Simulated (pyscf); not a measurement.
Single points on ωB97X-D3(BJ)/def2-SVP structures (PySCF, gas phase).

Q: For O=Cr(OH)–Cl [singlet] + HCl → O=Cr(=O)(Cl)–Cl + H₂, a concerted two-bond exchange (singlet surface; H–O, Cl–H broken, Cl–Cr, H–H formed), PBE/def2-TZVP gives ΔE‡ = 0.89 eV and ΔE = -0.94 eV (zero: the separated reactants). In which direction and how far do B3LYP-D3(BJ)/def2-TZVP, M06-2X/def2-TZVP, ωB97M-D3(BJ)/def2-TZVP move these?

A: B3LYP-D3(BJ): ΔE‡ = 2.03 eV, ΔE = +0.02 eV; M06-2X: ΔE‡ = 3.54 eV, ΔE = +1.51 eV; ωB97M-D3(BJ): ΔE‡ = 2.73 eV, ΔE = +0.79 eV. PBE's barrier lies under all of them, by 1.15 to 2.65 eV. Its reaction energy lies under all of them, by 0.96 to 2.45 eV. The upper end of both ranges is M06-2X, which was made for main-group chemistry and not for transition metals. The two shifts are nearly equal, so most of the barrier's shift is not special to the stretched bonds of the saddle: it is there in the products too, where Cr(IV) has become Cr(VI). On the reactant side the descent ends in an adduct with a Cl–Cr contact (not fully relaxed), 0.47 eV under the separated species and 2.89 eV under the saddle at ωB97X-D3(BJ)/def2-TZVP. What is counted as formed (Cl–Cr) is already present as a longer contact in the reactant adduct; forming that adduct is a step of its own. At the saddle there is also a short Cr–H contact that neither side keeps. One saddle was located; it need not be the lowest between these sides. At ωB97X-D3(BJ) the barrier from the zero used here is 2.41 eV. O=Cr(OH)–Cl [singlet] is an excited spin state, 0.86 eV over the triplet at ωB97X-D3(BJ). Its restricted singlet is unstable towards spin polarisation at ωB97X-D3(BJ), as is usual where a triplet lies low; its energy is less safe, and with it the zero of the barrier and reaction energy.
